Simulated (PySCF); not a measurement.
A series of substituents X on one scaffold: CF3-X. Isolated molecules, 0 K electronic values unless said otherwise. Strings in code marks are SMILES.

The four lowest singlet excitations (Tamm–Dancoff). Computed with PySCF 2.14.0 with ωB97X-D3(BJ)/def2-TZVP // B3LYP-D3(BJ)/def2-TZVP. Excitations are Tamm–Dancoff values on a coarser integration grid. The basis has no diffuse functions, so Rydberg states are missing or too high.

```json
[
 {"state": "S1", "energy (eV)": "8.08", "wavelength (nm)": "153", "oscillator strength": "0.000"},
 {"state": "S2", "energy (eV)": "8.08", "wavelength (nm)": "153", "oscillator strength": "0.000"},
 {"state": "S3", "energy (eV)": "11.09", "wavelength (nm)": "112", "oscillator strength": "0.141"},
 {"state": "S4", "energy (eV)": "11.46", "wavelength (nm)": "108", "oscillator strength": "0.000"}
]
```

Identify which member gives these states.
(A) `FC(F)(F)[SeH]`
(B) `CC(F)(F)F`
(C) `FC(F)F`
(D) `FC(F)(F)Cl`

D, `FC(F)(F)Cl`
